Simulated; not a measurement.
The input, for the program:

```yaml
crystal:
  periodic: [false, false, false]
  atoms:
    - {symbol: B, position_ang: [0.000000, 0.000000, 0.000000]}
    - {symbol: H, position_ang: [0.472475, 0.486295, 1.057304]}
    - {symbol: H, position_ang: [-0.485791, -0.470884, 1.058245]}
    - {symbol: H, position_ang: [-0.471913, 0.471402, -1.064277]}
    - {symbol: H, position_ang: [0.485229, -0.486813, -1.051272]}
basis:
  gaussian: {orbitals: cc-pVDZ}
total_charge: 1
magnetization: {spin_polarized: false, initial_magnetization: 2}
hamiltonian: {xc: pbe}
correlation: {method: sc_nevpt2, electrons: valence, active_space: {window: {electrons: 4, orbitals: 4}}}
scf: {lower_state_search: off}
```

```sh
$ dft run in.yaml --threads 1 --pin off --events-out ev --progress --plain --max-ram 2393MiB
```

Task: What does the program do with this input?

Result: Refused. The input was made wrong on purpose (active space on a functional), so the run isn't a sound calculation of what was asked.
```
Error: invalid value for `correlation.active_space`: it starts from restricted Hartree–Fock orbitals; set hamiltonian.xc: hf without magnetization.spin_polarized
```

The run behind this (5 atoms in its input) lasted 0.03 s of wall time on one thread of Arm Neoverse V1. The host was shared, so the time is rough. The program was a development build.
